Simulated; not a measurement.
**What a trial cell of AgAu relaxes into**

Computed with an electronic-structure code, DFT PBE, scalar-relativistic, plane waves, PAW. Cutoff 420 eV, Γ-centred k mesh, Gaussian smearing, no spin polarisation in the final step.

The start puts AgAu on the zinc blende structure type (F-43m, No. 216), with Ag in place of Zn, Au in place of S, at a guessed volume.

```yaml
crystal:
  lattice:
    - [0.00000, 2.64082, 2.64082]
    - [2.64082, 0.00000, 2.64082]
    - [2.64082, 2.64082, 0.00000]
  atoms:
    - { symbol: Ag, position: [0.00000, 0.00000, 0.00000] }
    - { symbol: Au, position: [0.75000, 0.75000, 0.75000] }
```

Cell and atoms relax at zero pressure; the relaxation can't lower the symmetry of the start. After a coarse first stage the cell is made exact in the group found at 0.06 Å.

Energies over the elements count from the elements' standard structures at the same level, with no empirical corrections.

(1) What does it relax into?

(2) What are its volume, energy, density and gap?

## Answers

(1) It keeps F-43m (No. 216). The result has the zinc blende structure. Conventional cell: a = 6.235 Å. Ag has 4 Au at 2.70 Å; around Au lie 4 Ag at 2.70 Å.

```cif
data_structure
_symmetry_space_group_name_H-M 'F-43m'
_symmetry_Int_Tables_number 216
_cell_length_a 6.2346
_cell_length_b 6.2346
_cell_length_c 6.2346
_cell_angle_alpha 90.000
_cell_angle_beta 90.000
_cell_angle_gamma 90.000
_cell_volume 242.34
loop_
_atom_site_label
_atom_site_type_symbol
_atom_site_symmetry_multiplicity
_atom_site_Wyckoff_symbol
_atom_site_fract_x
_atom_site_fract_y
_atom_site_fract_z
_atom_site_occupancy
Ag1 Ag 4 a 0.00000 0.00000 0.00000 1
Au1 Au 4 c 0.25000 0.25000 0.25000 1
```

(2) The volume per atom is 30.29 Å³, the density is 8.36 g/cm³ and the energy over the elements is 0.65 eV/atom. The gap on the 16×16×16 mesh is 0 eV (a metal).

The final run used a 16×16×16 mesh on its 2-atom cell and 0.10 eV smearing. For metals, differences of a few meV/atom aren't resolved. Spin–orbit coupling is left out. A structure relaxed within its symmetry needn't be a true minimum.

Cost: 3 runs of about 1.1 core-minutes in all, on Intel Xeon 6975P-C (Granite Rapids) (shared hosts).